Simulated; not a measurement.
Molecular dynamics of CH₅B

input.yaml

```yaml
crystal:
  periodic: [false, false, false]
  atoms:
    - { symbol: B, position_ang: [-0.028739, 0.005665, 0.012111] }
    - { symbol: H, position_ang: [0.12086, -0.526182, 1.10442] }
    - { symbol: H, position_ang: [0.878281, 0.66801, -0.532207] }
    - { symbol: C, position_ang: [-1.350227, -0.007308, -0.792052] }
    - { symbol: H, position_ang: [-2.188842, -0.558645, -0.436637] }
    - { symbol: H, position_ang: [-1.592963, 1.031683, -0.836416] }
    - { symbol: H, position_ang: [-1.263676, -0.192972, -1.85223] }
basis:
  gaussian: { orbitals: def2-TZVP }
hamiltonian:
  xc: r2scan
md:
  timestep: 0.5
  n_steps: 150
  ensemble: nvt_nose_hoover
  temperature: 500.0
  initial_velocities: maxwell_boltzmann
  seed: 813699
  nose_hoover: { tau: 300.0, chain_length: 3 }
  masses: [{ species: H, mass: 2.014 }]
```

Command:

```bash
$ dft run input.yaml --threads 2 --pin off --max-ram 3072MiB --backend cpu --events-out ev --progress --plain --runs-dir out
```

It goes on from the last frame of an earlier run, with new velocities.

Output, in part (one step line in 3, the closing report, with atoms numbered from 0):

```
md step     0: t =     0.00 fs  T =   500.0 K  F+E_penalty+E_count = -1793.37183646 eV  E_kin = 0.323150 eV  conserved = -1793.04868647 eV  (26 SCF iters)
md step     3: t =     1.50 fs  T =   534.0 K  F+E_penalty+E_count = -1793.39401681 eV  E_kin = 0.345149 eV  conserved = -1793.04886799 eV  (29 SCF iters)
md step     6: t =     3.00 fs  T =   490.4 K  F+E_penalty+E_count = -1793.36581046 eV  E_kin = 0.316920 eV  conserved = -1793.04888907 eV  (29 SCF iters)
md step     9: t =     4.50 fs  T =   367.4 K  F+E_penalty+E_count = -1793.28608944 eV  E_kin = 0.237443 eV  conserved = -1793.04864401 eV  (29 SCF iters)
md step    12: t =     6.00 fs  T =   219.4 K  F+E_penalty+E_count = -1793.18998610 eV  E_kin = 0.141772 eV  conserved = -1793.04821431 eV  (30 SCF iters)
md step    15: t =     7.50 fs  T =   133.5 K  F+E_penalty+E_count = -1793.13427065 eV  E_kin = 0.086273 eV  conserved = -1793.04800136 eV  (30 SCF iters)
md step    18: t =     9.00 fs  T =   152.1 K  F+E_penalty+E_count = -1793.14653926 eV  E_kin = 0.098328 eV  conserved = -1793.04822245 eV  (30 SCF iters)
md step    21: t =    10.50 fs  T =   231.0 K  F+E_penalty+E_count = -1793.19791468 eV  E_kin = 0.149310 eV  conserved = -1793.04862913 eV  (29 SCF iters)
md step    24: t =    12.00 fs  T =   290.2 K  F+E_penalty+E_count = -1793.23627869 eV  E_kin = 0.187579 eV  conserved = -1793.04874715 eV  (28 SCF iters)
md step    27: t =    13.50 fs  T =   306.6 K  F+E_penalty+E_count = -1793.24655429 eV  E_kin = 0.198148 eV  conserved = -1793.04848506 eV  (29 SCF iters)
md step    30: t =    15.00 fs  T =   329.8 K  F+E_penalty+E_count = -1793.26132593 eV  E_kin = 0.213168 eV  conserved = -1793.04827280 eV  (30 SCF iters)
md step    33: t =    16.50 fs  T =   400.5 K  F+E_penalty+E_count = -1793.30710947 eV  E_kin = 0.258837 eV  conserved = -1793.04843186 eV  (29 SCF iters)
md step    36: t =    18.00 fs  T =   485.4 K  F+E_penalty+E_count = -1793.36229885 eV  E_kin = 0.313702 eV  conserved = -1793.04881558 eV  (29 SCF iters)
md step    39: t =    19.50 fs  T =   507.2 K  F+E_penalty+E_count = -1793.37650404 eV  E_kin = 0.327805 eV  conserved = -1793.04898397 eV  (29 SCF iters)
md step    42: t =    21.00 fs  T =   431.6 K  F+E_penalty+E_count = -1793.32731952 eV  E_kin = 0.278942 eV  conserved = -1793.04872560 eV  (28 SCF iters)
md step    45: t =    22.50 fs  T =   310.4 K  F+E_penalty+E_count = -1793.24845618 eV  E_kin = 0.200581 eV  conserved = -1793.04827458 eV  (29 SCF iters)
md step    48: t =    24.00 fs  T =   236.6 K  F+E_penalty+E_count = -1793.20050042 eV  E_kin = 0.152933 eV  conserved = -1793.04800686 eV  (29 SCF iters)
md step    51: t =    25.50 fs  T =   265.1 K  F+E_penalty+E_count = -1793.21902710 eV  E_kin = 0.171319 eV  conserved = -1793.04818790 eV  (29 SCF iters)
md step    54: t =    27.00 fs  T =   358.0 K  F+E_penalty+E_count = -1793.27951627 eV  E_kin = 0.231357 eV  conserved = -1793.04869567 eV  (29 SCF iters)
md step    57: t =    28.50 fs  T =   417.6 K  F+E_penalty+E_count = -1793.31817386 eV  E_kin = 0.269899 eV  conserved = -1793.04888636 eV  (29 SCF iters)
md step    60: t =    30.00 fs  T =   409.3 K  F+E_penalty+E_count = -1793.31234533 eV  E_kin = 0.264546 eV  conserved = -1793.04849241 eV  (29 SCF iters)
md step    63: t =    31.50 fs  T =   403.9 K  F+E_penalty+E_count = -1793.30852075 eV  E_kin = 0.261032 eV  conserved = -1793.04826336 eV  (29 SCF iters)
md step    66: t =    33.00 fs  T =   443.5 K  F+E_penalty+E_count = -1793.33434774 eV  E_kin = 0.286630 eV  conserved = -1793.04858034 eV  (29 SCF iters)
md step    69: t =    34.50 fs  T =   472.5 K  F+E_penalty+E_count = -1793.35324942 eV  E_kin = 0.305407 eV  conserved = -1793.04880324 eV  (29 SCF iters)
md step    72: t =    36.00 fs  T =   446.0 K  F+E_penalty+E_count = -1793.33580015 eV  E_kin = 0.288223 eV  conserved = -1793.04863657 eV  (29 SCF iters)
md step    75: t =    37.50 fs  T =   391.9 K  F+E_penalty+E_count = -1793.30053699 eV  E_kin = 0.253301 eV  conserved = -1793.04838734 eV  (29 SCF iters)
md step    78: t =    39.00 fs  T =   359.2 K  F+E_penalty+E_count = -1793.27929625 eV  E_kin = 0.232182 eV  conserved = -1793.04834918 eV  (29 SCF iters)
md step    81: t =    40.50 fs  T =   358.0 K  F+E_penalty+E_count = -1793.27855399 eV  E_kin = 0.231371 eV  conserved = -1793.04850220 eV  (29 SCF iters)
md step    84: t =    42.00 fs  T =   360.9 K  F+E_penalty+E_count = -1793.28043921 eV  E_kin = 0.233230 eV  conserved = -1793.04861549 eV  (29 SCF iters)
md step    87: t =    43.50 fs  T =   347.7 K  F+E_penalty+E_count = -1793.27177005 eV  E_kin = 0.224714 eV  conserved = -1793.04855237 eV  (28 SCF iters)
md step    90: t =    45.00 fs  T =   332.7 K  F+E_penalty+E_count = -1793.26188129 eV  E_kin = 0.215050 eV  conserved = -1793.04841666 eV  (28 SCF iters)
md step    93: t =    46.50 fs  T =   341.8 K  F+E_penalty+E_count = -1793.26771223 eV  E_kin = 0.220926 eV  conserved = -1793.04846354 eV  (29 SCF iters)
md step    96: t =    48.00 fs  T =   364.0 K  F+E_penalty+E_count = -1793.28215797 eV  E_kin = 0.235259 eV  conserved = -1793.04867711 eV  (29 SCF iters)
md step    99: t =    49.50 fs  T =   355.7 K  F+E_penalty+E_count = -1793.27677286 eV  E_kin = 0.229902 eV  conserved = -1793.04875487 eV  (29 SCF iters)
md step   102: t =    51.00 fs  T =   299.4 K  F+E_penalty+E_count = -1793.24007578 eV  E_kin = 0.193522 eV  conserved = -1793.04853873 eV  (29 SCF iters)
md step   105: t =    52.50 fs  T =   236.8 K  F+E_penalty+E_count = -1793.19917350 eV  E_kin = 0.153055 eV  conserved = -1793.04818700 eV  (29 SCF iters)
md step   108: t =    54.00 fs  T =   236.3 K  F+E_penalty+E_count = -1793.19863040 eV  E_kin = 0.152708 eV  conserved = -1793.04806775 eV  (29 SCF iters)
md step   111: t =    55.50 fs  T =   319.9 K  F+E_penalty+E_count = -1793.25285334 eV  E_kin = 0.206734 eV  conserved = -1793.04835991 eV  (30 SCF iters)
md step   114: t =    57.00 fs  T =   427.9 K  F+E_penalty+E_count = -1793.32300726 eV  E_kin = 0.276548 eV  conserved = -1793.04883624 eV  (29 SCF iters)
md step   117: t =    58.50 fs  T =   469.0 K  F+E_penalty+E_count = -1793.34950210 eV  E_kin = 0.303101 eV  conserved = -1793.04894551 eV  (29 SCF iters)
md step   120: t =    60.00 fs  T =   429.4 K  F+E_penalty+E_count = -1793.32324728 eV  E_kin = 0.277527 eV  conserved = -1793.04843299 eV  (29 SCF iters)
md step   123: t =    61.50 fs  T =   409.7 K  F+E_penalty+E_count = -1793.30994006 eV  E_kin = 0.264763 eV  conserved = -1793.04804481 eV  (29 SCF iters)
md step   126: t =    63.00 fs  T =   479.3 K  F+E_penalty+E_count = -1793.35522413 eV  E_kin = 0.309772 eV  conserved = -1793.04848692 eV  (29 SCF iters)
md step   129: t =    64.50 fs  T =   553.3 K  F+E_penalty+E_count = -1793.40346053 eV  E_kin = 0.357623 eV  conserved = -1793.04907146 eV  (29 SCF iters)
md step   132: t =    66.00 fs  T =   516.0 K  F+E_penalty+E_count = -1793.37901456 eV  E_kin = 0.333486 eV  conserved = -1793.04896992 eV  (29 SCF iters)
md step   135: t =    67.50 fs  T =   381.6 K  F+E_penalty+E_count = -1793.29135212 eV  E_kin = 0.246604 eV  conserved = -1793.04836085 eV  (29 SCF iters)
md step   138: t =    69.00 fs  T =   270.1 K  F+E_penalty+E_count = -1793.21868539 eV  E_kin = 0.174535 eV  conserved = -1793.04788739 eV  (29 SCF iters)
md step   141: t =    70.50 fs  T =   278.7 K  F+E_penalty+E_count = -1793.22423781 eV  E_kin = 0.180133 eV  conserved = -1793.04794799 eV  (29 SCF iters)
md step   144: t =    72.00 fs  T =   394.6 K  F+E_penalty+E_count = -1793.29956543 eV  E_kin = 0.255033 eV  conserved = -1793.04851452 eV  (45 SCF iters)
md step   147: t =    73.50 fs  T =   501.8 K  F+E_penalty+E_count = -1793.36922863 eV  E_kin = 0.324286 eV  conserved = -1793.04911688 eV  (29 SCF iters)
md step   150: t =    75.00 fs  T =   485.1 K  F+E_penalty+E_count = -1793.35818424 eV  E_kin = 0.313524 eV  conserved = -1793.04904891 eV  (44 SCF iters)
Total energy: -1793.35819550 eV, -65.9046981029 hartree
Atom 0 at    -0.012918     0.011113    -0.004084 Å, force    -0.622538     0.089439    -0.074129 eV/Å
Atom 1 at    -0.019934     0.019553     1.192376 Å, force    -0.238213    -0.248834     0.064016 eV/Å
Atom 2 at     1.053254     0.213885    -0.478315 Å, force     0.201588    -0.007028    -0.367522 eV/Å
Atom 3 at    -1.342564    -0.031113    -0.837635 Å, force     1.099503     1.067105     0.513242 eV/Å
Atom 4 at    -2.123309    -0.691512    -0.556422 Å, force    -0.499708    -1.264246     0.120205 eV/Å
Atom 5 at    -1.825923     0.871114    -0.447499 Å, force     0.066463     0.689954     0.049512 eV/Å
Atom 6 at    -1.261046     0.121582    -1.904434 Å, force    -0.007096    -0.326391    -0.305325 eV/Å
Dipole moment:    -0.163082     0.014757    -0.061362 e Å
```

The run went to its last step. The conserved energy stayed within 0.13 meV per atom of its start (net change -0.052 meV per atom), so the integration is sound. The mean temperature of the second half is 24 % below the set value. A run of 0.075 ps of so small a system gives no equilibrium averages.

The same pairs are bonded in the first frame and the last. Pairs count as bonded within 1.25 times the sum of covalent radii (0.12 Å more for H–H).

Last frame:

```xyz
7
Properties=species:S:1:pos:R:3
B -0.013 0.011 -0.004
H -0.020 0.020 1.192
H 1.053 0.214 -0.478
C -1.343 -0.031 -0.838
H -2.123 -0.692 -0.556
H -1.826 0.871 -0.448
H -1.261 0.122 -1.904
```

Run time: 2.6 min on 2 threads of Arm Neoverse V2, with other jobs on the host, peak memory 0.13 GiB.
